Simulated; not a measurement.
CdGa₂Te₄ (I-4, No. 82), treated with PBEsol (PAW).

Run with plane-wave cutoff 500 eV, 10×10×10 k mesh, Fermi–Dirac smearing 0.05 eV, scalar-relativistic PAW data made under PBE.

Cell (relaxed at this level):

```xyz
7
Lattice="-3.0526 3.0526 5.8919 3.0526 -3.0526 5.8919 3.0526 3.0526 -5.8919" Properties=species:S:1:pos:R:3 pbc="T T T"
Cd     0.0000     0.0000     0.0000
Ga     3.0526     0.0000     2.9459
Ga     0.0000     0.0000     5.8919
Te     4.4001     1.5059    -1.6472
Te     1.5059     1.7052     1.6472
Te    -1.3474     1.5467     4.2447
Te     1.5467     1.3474     7.5391
```

Predict the band gap.


band gap: 1.13 eV (on the SCF k mesh)

Spin–orbit coupling is not included; with these elements it can move the gap by several tenths of an eV or more.

Static lattice: no zero-point or thermal effects.
